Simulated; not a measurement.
## Redistribution: C3H5F + C2H4F3N → C3H7N + C2H2F4

Gas-phase species: C3H5F `FC1CC1`, singlet; C2H4F3N (2,2,2-trifluoroethylamine) `NCC(F)(F)F`, singlet; C3H7N (cyclopropylamine) `NC1CC1`, singlet; C2H2F4 (norflurane) `FCC(F)(F)F`, singlet. The partners trade F for NH2; both sit on C, so the bond types are kept.

Shapes, held fixed at every level: PBE0-D4/def2-TZVP. Flexible molecules stand in one conformer, not always the lowest. Programs: an electronic-structure code. The zero-point and thermal change to 298 K, harmonic and unscaled (PBE0-D4/def2-TZVP), is +0.9 kJ/mol.

```csv
level,kind,ΔH(298 K) (kJ/mol),less CCSD(T)/CBS estimate
HF/def2-SVP,Hartree–Fock,+8.2,+2.0
PBE-D4/def2-TZVPP,GGA,+6.9,+0.7
B3LYP-D4/def2-TZVPP,global hybrid,+7.2,+1.0
BHLYP-D4/def2-TZVPP,global hybrid,+7.5,+1.3
r2SCAN0-D4/def2-TZVPP,global hybrid,+8.1,+1.9
MP2/def2-SVP,perturbation theory,+4.2,-2.0
CCSD(T)/CBS estimate,coupled cluster or CI,+6.2,0.0
```

The highest level, CCSD(T)/CBS estimate, gives ΔH(298 K) = +6.2 kJ/mol; the levels span +4.2 to +8.2. The column of differences is taken from that level and isn't an error. No measured value is set beside it here. The CBS estimate extrapolates MP2 from def2-TZVPP and def2-QZVPP and adds CCSD(T) − MP2 in the triple-zeta set, cores frozen.

Timing: 32 timed runs behind this (inputs of 8 to 11 atoms) needed 1.4 s to 2.3 min of wall time each (median 3.4 s), on 2 to 4 threads of Arm Neoverse V2 or Intel Xeon Platinum 8488C (where recorded). Some hosts were shared with other jobs. The program was a development build.
